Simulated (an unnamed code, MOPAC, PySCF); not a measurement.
Complex: HCl (SMILES Cl) (first 2 atoms) with HCl (SMILES Cl); geometry from B3LYP-D3(BJ)/def2-TZVP.
(charge 0, multiplicity 1):
```xyz
4

Cl     0.16152     0.47011     0.07032
H     -0.60972    -0.44580    -0.39279
Cl    -0.69198    -0.98477     3.41716
H     -0.27244    -0.33936     2.38424
```

Monomers are frozen at their geometry in the pair; levels with a basis set take the counterpoise correction. Rows marked so take none.

Cores are frozen in the correlated methods. CBS(a, b) extrapolates the correlation energy as X⁻³ and adds the Hartree–Fock energy of set b. Rows in 3-21G, 6-31G*, LANL2DZ carry no dispersion term and start afresh at each structure (6-31G* with six Cartesian d functions). MP2/6-31G* freezes PySCF's default core. LANL2DZ brings its own core potentials from Na on. The state reached by PM3, PM6 isn't checked.

Codes used: unnamed code (Gaussian basis) for Hartree–Fock, density functionals and correlated methods; MOPAC for PM3, PM6 (differences of heats of formation); PySCF for 3-21G rows, 6-31G* rows, LANL2DZ rows, the dispersion terms.

Other levels give for the interaction energy: PBE/def2-TZVPPD -8.2; B3LYP/def2-TZVPPD -4.9; B3LYP-D3(BJ)/def2-TZVPPD -9.4; wB97M-V/def2-TZVPPD -7.7; CCSD(T)/CBS(aug-cc-pV(T+d)Z, aug-cc-pV(Q+d)Z) -8.4 kJ/mol.

Common cheap choices:

```csv
level,interaction energy (kJ/mol),"less -8.4 (CCSD(T)/CBS(aug-cc-pV(T+d)Z, aug-cc-pV(Q+d)Z))"
PM3,-7.5,1.0
PM6,-3.8,4.6
HF/3-21G (no counterpoise),-6.4,2.1
HF/6-31G*,-0.6,7.8
B3LYP/3-21G (no counterpoise),-12.3,-3.9
B3LYP/6-31G*,-5.7,2.7
B3LYP/LANL2DZ (no counterpoise),-8.2,0.3
MP2/6-31G*,-3.3,5.1
```

The unnamed code is a quantum-chemistry and plane-wave program.
